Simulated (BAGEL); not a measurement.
**C2N2 (bisisocyanide) at 6 levels**

We compute a comparison of 6 runs (HF/STO-3G, HF/3-21G, B3LYP/6-31G*, PBE0/def2-SVP, RI-MP2/def2-SVP) of C2N2 (bisisocyanide). 

The calculation is run with BAGEL 1.2.2.

4 further runs of the same task are left out: 3 that didn't finish, 1 set aside as unsound or not needed.

## 1. The molecule

The species is C2N2 (4 atoms), meant as a singlet with charge 0. As SMILES, `[C-]#[N+][N+]#[C-]`. The coordinates come from a GFN2-xTB relaxation.

Bond lengths: C1–N2 1.168 Å, N2–N3 1.267 Å, N3–C4 1.168 Å. Angles: C1–N2–N3 180.0°, N2–N3–C4 180.0°.

## 2. A single-point energy at HF/STO-3G (run 1)

hf.json

```json
{ "bagel": [

{
  "title": "molecule",
  "basis": "sto-3g",
  "df_basis": "qzvpp-jkfit",
  "angstrom": true,
  "geometry": [
    { "atom": "C", "xyz": [      -0.609790,       1.674090,       0.264450 ] },
    { "atom": "N", "xyz": [      -0.214360,       0.588630,       0.092920 ] },
    { "atom": "N", "xyz": [       0.214160,      -0.588700,      -0.093000 ] },
    { "atom": "C", "xyz": [       0.609980,      -1.674030,      -0.264370 ] }
  ]
},

{ "title": "hf", "df": false },

{ "title": "print", "file": "orbitals.molden", "orbitals": true }

]}
```

On the command line:

```
$ BAGEL_NUM_THREADS=1 BAGEL hf.json > hf.out
```

The log of the run:

```text
* using 1 threads per process

  ===============================================================
  ===============================================================

  *** Geometry ***

  { "atom" : "C", "xyz" : [     -1.152336,      3.163572,      0.499738 ] },
  { "atom" : "N", "xyz" : [     -0.405082,      1.112349,      0.175593 ] },
  { "atom" : "N", "xyz" : [      0.404704,     -1.112482,     -0.175745 ] },
  { "atom" : "C", "xyz" : [      1.152695,     -3.163458,     -0.499587 ] },

  Number of auxiliary basis functions:      304

  Since a DF basis is specified, we compute 2- and 3-index integrals:
    o Being stored without compression. Storage requirement is 0.001 GB

  Number of basis functions:       20
  Number of electrons      :       26

    * METHOD: MOLECULE                             0.04

  *** RHF ***

  === Nuclear Repulsion ===
    82.0790123212

      * DIIS with orbital gradients will be used.

  === RHF iteration (sto-3g) ===
      0       -181.77281201          0.04150629           0.01
      1       -182.05695561          0.01762288           0.01
      2       -182.08802555          0.01041305           0.01
      3       -182.10052165          0.00133056           0.01
      4       -182.10099126          0.00026269           0.01
      5       -182.10100633          0.00005019           0.01
      6       -182.10100686          0.00000763           0.01
      7       -182.10100687          0.00000341           0.01
      8       -182.10100687          0.00000051           0.01
      9       -182.10100687          0.00000019           0.01
     10       -182.10100687          0.00000008           0.01
     11       -182.10100687          0.00000001           0.01
     12       -182.10100687          0.00000000           0.01
    * SCF iteration converged.

    * Permanent dipole moment:
           (    0.000054,    -0.000012,     0.000014) a.u.

    * METHOD: HF                                   0.15

    * METHOD: PRINT                                0.00

  ===============================================================
```

It took 0.34 s on 1 thread of Arm Neoverse V2, shared host.

## 3. The energy at HF/3-21G (run 2)

job.json

```json
{ "bagel": [

{
  "title": "molecule",
  "basis": "3-21g",
  "df_basis": "qzvpp-jkfit",
  "angstrom": "true",
  "geometry": [
    { "atom": "C", "xyz": [   -0.609790,    1.674090,    0.264450 ] },
    { "atom": "N", "xyz": [   -0.214360,    0.588630,    0.092920 ] },
    { "atom": "N", "xyz": [    0.214160,   -0.588700,   -0.093000 ] },
    { "atom": "C", "xyz": [    0.609980,   -1.674030,   -0.264370 ] }
  ]
},
{
  "title": "hf",
  "df": "false"
},
{
  "title": "print",
  "file": "orbitals.molden",
  "orbitals": "true"
}

]}
```

On the command line:

```
$ BAGEL_NUM_THREADS=1 BAGEL job.json > job.out
```

The log of the run:

```text
* using 1 threads per process

  ===============================================================
  ===============================================================

  *** Geometry ***

  { "atom" : "C", "xyz" : [     -1.152336,      3.163572,      0.499738 ] },
  { "atom" : "N", "xyz" : [     -0.405082,      1.112349,      0.175593 ] },
  { "atom" : "N", "xyz" : [      0.404704,     -1.112482,     -0.175745 ] },
  { "atom" : "C", "xyz" : [      1.152695,     -3.163458,     -0.499587 ] },

  Number of auxiliary basis functions:      304

  Since a DF basis is specified, we compute 2- and 3-index integrals:
    o Being stored without compression. Storage requirement is 0.003 GB

  Number of basis functions:       36
  Number of electrons      :       26

    * METHOD: MOLECULE                             0.05

  *** RHF ***

  === Nuclear Repulsion ===
    82.0790123212

      * DIIS with orbital gradients will be used.

  === RHF iteration (3-21g) ===
      0       -175.94663323          0.05079907           0.01
      1       -183.02290793          0.06421146           0.01
      2       -183.40873586          0.01535834           0.01
      3       -183.44212753          0.00707917           0.01
      4       -183.44695653          0.00159983           0.01
      5       -183.44735042          0.00038209           0.01
      6       -183.44736716          0.00008637           0.01
      7       -183.44736812          0.00003702           0.01
      8       -183.44736828          0.00000687           0.01
      9       -183.44736829          0.00000264           0.01
     10       -183.44736829          0.00000116           0.01
     11       -183.44736829          0.00000029           0.01
     12       -183.44736829          0.00000011           0.01
     13       -183.44736829          0.00000003           0.01
     14       -183.44736829          0.00000001           0.01
     15       -183.44736829          0.00000000           0.01
    * SCF iteration converged.

    * Permanent dipole moment:
           (    0.000024,    -0.000017,     0.000003) a.u.

    * METHOD: HF                                   0.20

    * METHOD: PRINT                                0.00

  ===============================================================
```

It took 0.4 s on 1 thread of Arm Neoverse V2, shared host.

Runs 3 to 5 aren't shown in full; the table further down has their settings and results.

## 4. Energy and gradient at RI-MP2/def2-SVP (density fitting with qzvpp-jkfit, cc-pv5z-ri for correlation) (run 6)

job.json

```json
{ "bagel" : [

{
  "title" : "molecule",
  "basis" : "svp",
  "df_basis" : "qzvpp-jkfit",
  "angstrom" : false,
  "geometry" : [
    { "atom" : "C", "xyz" : [    -1.15233609,     3.16357161,     0.49973807 ] },
    { "atom" : "N", "xyz" : [    -0.40508169,     1.11234949,     0.17559335 ] },
    { "atom" : "N", "xyz" : [     0.40470375,    -1.11248177,    -0.17574453 ] },
    { "atom" : "C", "xyz" : [     1.15269514,    -3.16345822,    -0.49958690 ] }
  ]
},

{
  "title" : "force",
  "method" : [
    { "title" : "mp2", "ncore" : 4, "aux_basis" : "cc-pv5z-ri" }
  ]
}

]}
```

On the command line:

```
$ BAGEL_NUM_THREADS=1 BAGEL job.json > job.out
```

The log of the run:

```text
* using 1 threads per process

  ===============================================================
  ===============================================================

  *** Geometry ***

  { "atom" : "C", "xyz" : [     -1.152336,      3.163572,      0.499738 ] },
  { "atom" : "N", "xyz" : [     -0.405082,      1.112349,      0.175593 ] },
  { "atom" : "N", "xyz" : [      0.404704,     -1.112482,     -0.175745 ] },
  { "atom" : "C", "xyz" : [      1.152695,     -3.163458,     -0.499587 ] },

  Number of auxiliary basis functions:      304

  Since a DF basis is specified, we compute 2- and 3-index integrals:
    o Being stored without compression. Storage requirement is 0.008 GB

  Number of basis functions:       56
  Number of electrons      :       26

[... 17 lines left out ...]
    * SCF iteration converged.
[... 1 line left out ...]
    * Permanent dipole moment:
[... 13 lines left out ...]
      MP2 correlation energy:   -0.5261732097
[... 1 line left out ...]
    * Permanent dipole moment: MP2 unrelaxed
           (    0.000084,     0.000001,     0.000027) a.u.

  === Z-vector iteration ===

      0     0.00089160102584           0.00
      1     0.00029866785064           0.00
      2     0.00007407466069           0.00
[... 4 lines of this table left out ...]
      7     0.00000000382436           0.00

    * Permanent dipole moment: MP2 relaxed
           (    0.000142,     0.000028,     0.000053) a.u.

  * Nuclear energy gradient

    o Atom   0
        x          0.0176887971
        y         -0.0485760994
        z         -0.0076734003
    o Atom   1
        x         -0.0128199454
        y          0.0352643356
        z          0.0055692438
    o Atom   2
        x          0.0128371516
        y         -0.0352880653
        z         -0.0055702635
    o Atom   3
        x         -0.0177060032
        y          0.0485998291
        z          0.0076744199

    * METHOD: FORCE                                1.71

  ===============================================================
```

Wall time 1.9 s (1 thread of Arm Neoverse V2, shared host).

## 5. The series

```csv
run,level,integral approximation,task,energy (Eh),dipole moment (D),wall time
1,HF/STO-3G,none,energy,-182.101007,0.00,0.34 s
2,HF/3-21G,none,energy,-183.447368,0.00,0.4 s
3,"B3LYP/6-31G* (density fitting with qzvpp-jkfit, spherical functions)",qzvpp-jkfit,gradient,-185.535059,0.00,2.6 s
4,PBE0/def2-SVP (density fitting with qzvpp-jkfit),qzvpp-jkfit,gradient,-185.186725,0.00,2.4 s
5,"B3LYP/6-31G* (density fitting with qzvpp-jkfit, Cartesian functions)",qzvpp-jkfit,gradient,-185.540303,0.00,2.6 s
6,"RI-MP2/def2-SVP (density fitting with qzvpp-jkfit, cc-pv5z-ri for correlation)",qzvpp-jkfit,gradient,-184.868504,0.00,1.9 s
```

## 6. Summary of results

```
                                                      quantity          value
                                           run 6: total energy  -184.86850 Eh
run 6: dipole moment (of the density that the program reports)         0.00 D
            run 6: correlation energy (4 core orbitals frozen)     -526.2 mEh
                               run 6: largest force on an atom     2.689 eV/Å
```

In words: Totals of different functionals can't be ranked against each other. In run 1 the basis is minimal, so the values are rough. All runs together took 10 s, the longest 2.6 s.
